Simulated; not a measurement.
The S1–H2 bond of H2S (SMILES S) is stretched (multiplicity 1, the rest rigid).
Geometry at rest (charge 0, multiplicity 1):
| atom | x (Å) | y (Å) | z (Å) |
|---|---|---|---|
| S | -0.0004 | 0.1031 | 0.0000 |
| H | -0.9673 | -0.8283 | 0.0000 |
| H | 0.9732 | -0.8214 | 0.0000 |

Cores are frozen in the correlated methods.

The values were computed with an electronic-structure code (Gaussian basis) for Hartree–Fock, density functionals and correlated methods. Each number belongs to the level named beside it.

Energies above the point at 1.343 Å (the B3LYP-D3(BJ) bond length), FCI/6-31G (kcal/mol): 10.59 at 1.208 Å; 1.16 at 1.477 Å; 71.25 at 4.296 Å.

Task: Take the last value as the depth D of a Morse curve D(1 − e^(−a(R − R₀)))², fit a and R₀ to the two near points, and test it at 1.813 and 2.350 Å.

Result: 
With D = 71.2, both near points (counted from the curve's value at 1.343 Å) are met by a = 1.86 Å⁻¹ and R₀ = 1.387 Å, so k = 2Da² = 494 kcal/(mol Å²). The curve then gives 20.8 and 49.0 kcal/mol; the level itself gives 21.2 and 52.5, so Morse is off by -0.4 and -3.6.

The program is an electronic-structure code.
